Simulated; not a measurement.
Input for the program: R-CCSD(T)/aug-cc-pVDZ on C2H6 (SMILES CC) with ghost functions, monomers drawn apart or pushed together.

Input:
```yaml
crystal:
  periodic: [false, false, false]
  atoms:
    - {symbol: C, position_ang: [0.76650480, 0.29321982, 6.53011633]}
    - {symbol: C, position_ang: [-0.18113144, -0.85537115, 6.86287077]}
    - {symbol: H, position_ang: [1.21601304, 0.71170871, 7.43265998]}
    - {symbol: H, position_ang: [0.24438011, 1.10370651, 6.01789852]}
    - {symbol: H, position_ang: [1.58014942, -0.03770463, 5.88173451]}
    - {symbol: H, position_ang: [0.34172439, -1.66443750, 7.37649532]}
    - {symbol: H, position_ang: [-0.63004945, -1.27425661, 5.96056259]}
    - {symbol: H, position_ang: [-0.99414447, -0.52339657, 7.51142218]}
basis:
  gaussian:
    orbitals: aug-cc-pVDZ
    ghost_atoms:
      - {symbol: Ge, position_ang: [-0.15445395, 0.14853706, -0.24637723]}
      - {symbol: H, position_ang: [-0.50518300, -0.05966162, -1.72772934]}
      - {symbol: H, position_ang: [0.41996131, -1.15308113, 0.33115045]}
      - {symbol: H, position_ang: [-1.42203654, 0.53481203, 0.52928761]}
      - {symbol: H, position_ang: [0.88635996, 1.27008888, -0.11978313]}
magnetization: {spin_polarized: false}
correlation: {method: ccsd_t, electrons: outside_noble_gas}
scf: {lower_state_search: off}
```

Output:

```
WARN dft: RAYON_NUM_THREADS=1 ignored (pool sized by the plan → 1); use --threads N
Functional definition: HF
these checks for a lower state are left out or cut short: stability, starts, cluster_reference, orbital_swaps, neighbouring_geometries, increment
integrals: 0.55 GiB planned
1509 factors; integrals over basis functions are off by at most 1.0e-3 eV
mean field: 0.38 GiB planned
mean field evaluation 1: about -2153.7729 eV, gradient 3.0e1 eV
mean field evaluation 2: about -2153.7729 eV, gradient 3.0e1 eV
mean field evaluation 4: about -2156.1332 eV, gradient 2.3e0 eV
mean field evaluation 8: about -2156.1561 eV, gradient 3.7e-4 eV
mean field -2156.15605333 eV, -79.2372734650 hartree, gradient 2.0e-6 eV, S^2 0.000000; 0 other end points of the search recorded, 0 dependent functions left out
2 core orbitals not correlated
reference -2156.15605333 eV, -79.2372734650 hartree; 7, 7 occupied and 163, 163 virtual orbitals, 1509 factors
second order -8.53095206 eV of doubles, -0.00000000 eV of singles
coupled cluster: 1.67 GiB planned
cycle   1  -9.24930982 eV  change   -7.2e-1 eV  update   5.7e-2
cycle   2  -9.50523239 eV  change   -2.6e-1 eV  update   1.7e-2
cycle   3  -9.52860692 eV  change   -2.3e-2 eV  update   4.4e-3
cycle   4  -9.52922475 eV  change   -6.2e-4 eV  update   1.2e-3
cycle   5  -9.52928337 eV  change   -5.9e-5 eV  update   3.2e-4
cycle   6  -9.52933536 eV  change   -5.2e-5 eV  update   9.3e-5
cycle   7  -9.52935594 eV  change   -2.1e-5 eV  update   2.2e-5
cycle   8  -9.52936388 eV  change   -7.9e-6 eV  update   6.1e-6
perturbative correction -0.26403754 eV, -0.0097032006 hartree
Total energy: -2165.94945476 eV, -79.5971743291 hartree
Checks for a lower state left out: stability, starts, cluster_reference, orbital_swaps, neighbouring_geometries, increment
```

The run converged.

Cost: about 28 core-seconds (a rough figure).
